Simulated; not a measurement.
Born–Oppenheimer molecular dynamics of BH4NO (7 atoms, charge 0, multiplicity 1). It starts from a relaxed structure.

Computed with an electronic-structure code, RKS B3LYP-D4/def2-SVP.

| Property | Result |
| --- | --- |
| ensemble | NVT, Nosé–Hoover chain |
| time step | 0.5 fs |
| steps asked | 250 |
| set temperature | 300 K |
| thermostat | time constant 20 fs, chain length 3 |
| seed | 780465 |

Frames 10 fs apart, positions in Å, forces in eV/Å.

Velocities at 5 fs (Å/ps):

```
B -0.60 1.79 1.86
H 9.24 -1.97 -6.33
N -0.68 -3.87 -1.20
H 5.27 20.54 12.99
H -20.23 10.42 -1.34
O 1.27 0.00 -1.00
H 1.38 5.60 7.18
```

```xyz
7
Properties=species:S:1:pos:R:3:forces:R:3 time_fs=5 energy_less_start_eV=0.107 T=138
B 0.036 -0.025 -0.112 -0.05 -0.40 -0.38
H -0.068 0.566 0.973 -0.17 -0.31 -0.54
N 1.277 -0.003 -0.750 1.14 0.76 0.19
H 1.584 -0.349 -1.652 -0.58 -0.28 -0.04
H 2.002 0.593 -0.367 0.04 -0.03 0.15
O -0.970 -0.740 -0.732 -0.40 0.51 1.01
H -1.756 -0.666 -0.168 0.01 -0.25 -0.39
7
Properties=species:S:1:pos:R:3:forces:R:3 time_fs=15 energy_less_start_eV=0.079 T=217
B 0.036 -0.040 -0.137 0.12 0.42 0.94
H -0.103 0.556 0.943 0.00 -0.26 -0.47
N 1.297 -0.009 -0.741 -0.30 0.45 0.71
H 1.456 -0.319 -1.678 0.27 -0.17 -0.56
H 1.926 0.679 -0.359 0.53 -0.01 -0.24
O -0.969 -0.727 -0.717 -1.13 -0.48 -0.21
H -1.810 -0.726 -0.231 0.50 0.05 -0.17
7
Properties=species:S:1:pos:R:3:forces:R:3 time_fs=25 energy_less_start_eV=0.166 T=174
B 0.043 -0.048 -0.133 -0.32 0.28 0.26
H -0.197 0.525 0.886 0.20 0.25 0.53
N 1.330 0.013 -0.725 -1.11 -0.18 0.27
H 1.369 -0.318 -1.657 0.21 -0.66 -1.25
H 2.105 0.624 -0.548 0.01 0.32 0.61
O -1.000 -0.733 -0.717 0.62 -0.26 -0.61
H -1.845 -0.776 -0.257 0.37 0.24 0.18
7
Properties=species:S:1:pos:R:3:forces:R:3 time_fs=35 energy_less_start_eV=0.180 T=239
B 0.035 -0.024 -0.090 0.87 -1.10 -2.40
H -0.107 0.522 0.953 -0.24 0.24 0.49
N 1.316 0.020 -0.750 -1.96 0.49 1.94
H 1.443 -0.438 -1.609 0.29 -0.70 -1.44
H 2.095 0.562 -0.430 0.31 0.18 0.18
O -1.000 -0.750 -0.748 1.46 1.20 1.34
H -1.719 -0.672 -0.118 -0.73 -0.31 -0.11
7
Properties=species:S:1:pos:R:3:forces:R:3 time_fs=45 energy_less_start_eV=0.201 T=253
B 0.048 -0.047 -0.144 -1.07 0.60 2.09
H -0.075 0.482 0.959 -0.04 0.02 -0.27
N 1.248 0.027 -0.762 1.65 0.80 0.17
H 1.556 -0.536 -1.506 0.25 -0.80 -1.32
H 1.995 0.417 -0.231 0.75 0.37 0.20
O -0.949 -0.716 -0.712 -1.07 -1.06 -1.29
H -1.772 -0.763 -0.241 -0.46 0.08 0.41
7
Properties=species:S:1:pos:R:3:forces:R:3 time_fs=55 energy_less_start_eV=0.137 T=383
B 0.026 -0.043 -0.103 0.78 0.65 0.06
H -0.126 0.563 0.991 0.13 -0.50 -0.79
N 1.294 0.048 -0.786 -1.51 -0.02 1.18
H 1.535 -0.577 -1.534 0.03 -0.27 -0.45
H 2.073 0.308 -0.215 0.64 0.29 0.14
O -0.970 -0.731 -0.716 -0.13 -0.38 -0.44
H -1.838 -0.802 -0.312 0.07 0.23 0.30
7
Properties=species:S:1:pos:R:3:forces:R:3 time_fs=65 energy_less_start_eV=0.208 T=306
B 0.053 -0.017 -0.091 -0.61 -0.95 -1.52
H -0.156 0.560 0.952 0.04 -0.06 0.03
N 1.317 0.057 -0.755 -1.41 -0.82 -0.09
H 1.400 -0.529 -1.587 0.09 0.16 0.04
H 2.216 0.303 -0.380 0.07 0.31 0.36
O -1.010 -0.768 -0.743 1.46 1.55 1.66
H -1.802 -0.654 -0.183 0.36 -0.19 -0.48
7
Properties=species:S:1:pos:R:3:forces:R:3 time_fs=75 energy_less_start_eV=0.198 T=371
B 0.030 -0.047 -0.168 0.83 0.74 1.43
H -0.141 0.475 0.861 -0.18 0.71 1.16
N 1.287 0.025 -0.721 1.02 -0.60 -2.10
H 1.371 -0.389 -1.665 0.32 0.27 0.65
H 2.135 0.477 -0.396 -0.41 -0.01 0.13
O -0.964 -0.738 -0.708 -2.01 -0.83 -0.82
H -1.776 -0.593 -0.190 0.44 -0.28 -0.45
7
Properties=species:S:1:pos:R:3:forces:R:3 time_fs=85 energy_less_start_eV=0.233 T=333
B 0.039 -0.017 -0.111 -0.61 -1.05 -1.04
H -0.124 0.566 0.949 0.15 -0.04 -0.20
N 1.296 -0.027 -0.758 0.67 1.26 0.28
H 1.589 -0.236 -1.738 -0.73 0.11 1.29
H 1.855 0.704 -0.301 0.45 -0.52 -0.63
O -0.971 -0.736 -0.716 -0.11 0.21 0.18
H -1.836 -0.694 -0.292 0.18 0.04 0.11
7
Properties=species:S:1:pos:R:3:forces:R:3 time_fs=95 energy_less_start_eV=0.188 T=407
B 0.038 -0.039 -0.110 -0.08 0.33 -0.18
H -0.049 0.644 0.950 -0.25 -0.77 -0.74
N 1.315 -0.007 -0.736 0.68 0.55 -1.37
H 1.509 -0.284 -1.739 -0.61 0.14 1.66
H 1.997 0.724 -0.464 -0.62 -0.74 0.03
O -0.996 -0.737 -0.727 1.27 0.38 0.16
H -1.829 -0.768 -0.267 -0.39 0.11 0.45
7
Properties=species:S:1:pos:R:3:forces:R:3 time_fs=105 energy_less_start_eV=0.264 T=254
B 0.045 -0.062 -0.160 -0.25 1.34 2.27
H -0.198 0.476 0.918 0.27 0.03 -0.11
N 1.308 0.035 -0.717 0.48 -0.98 -2.04
H 1.296 -0.519 -1.610 0.88 0.90 0.83
H 2.158 0.578 -0.492 -1.07 -0.62 -0.12
O -0.989 -0.726 -0.723 0.25 -0.62 -1.06
H -1.722 -0.737 -0.116 -0.56 -0.05 0.23
7
Properties=species:S:1:pos:R:3:forces:R:3 time_fs=115 energy_less_start_eV=0.171 T=309
B 0.037 -0.017 -0.093 0.07 -1.58 -2.25
H -0.172 0.444 0.966 0.11 0.62 0.75
N 1.286 0.026 -0.768 1.36 0.31 0.52
H 1.586 -0.548 -1.578 -0.80 0.48 0.64
H 2.126 0.455 -0.331 -1.01 -0.34 -0.35
O -0.982 -0.736 -0.739 0.49 0.70 1.04
H -1.714 -0.752 -0.108 -0.23 -0.18 -0.35
```

Of the whole run (125 fs, mean temperature of the second half 321 K): The conserved energy stayed within 0.31 meV per atom of its start (net change 0.092 meV per atom), so the integration is sound. A run of 0.12 ps of so small a system gives no equilibrium averages.

Run time: 5.9 min on 1 thread of Arm Neoverse V1, with other jobs on the host, peak memory 0.1 GiB.
